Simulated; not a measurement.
The molecule H₂, closed-shell singlet (the spin of the measured ground state).

Seven points along R, fitted to fifth degree in 1/R; most abundant isotopes. In def2 and cc sets the state is the lowest found near the PBE0 minimum, followed along R. The singlet is held restricted. HF and MP2 rows in def2 and cc sets belong to the determinant that coupled cluster picked by its CCSD energy.

Codes used: the program.

Energies at SCS-MP2/aug-cc-pVTZ:

```tsv
R (Å)	E (hartree)
0.693185	-1.16988398
0.711819	-1.17091492
0.728963	-1.17135989
0.748342	-1.17134651
0.767722	-1.17084694
0.790082	-1.16974071
0.816170	-1.16783007
```

Task: With a reduced mass of 0.5039 u, find the minimum, the force constant and the constants.

Result: A fifth-degree polynomial in 1/R puts the minimum at r_e = 0.7381 Å with force constant 602 N/m. Then ω_e = (1/2πc)√(k/μ) = 4504 cm⁻¹ and B_e = h/(8π²cμr_e²) = 61.41 cm⁻¹; the cubic and quartic terms give α_e = 2.9 and ω_e x_e = 120 cm⁻¹.
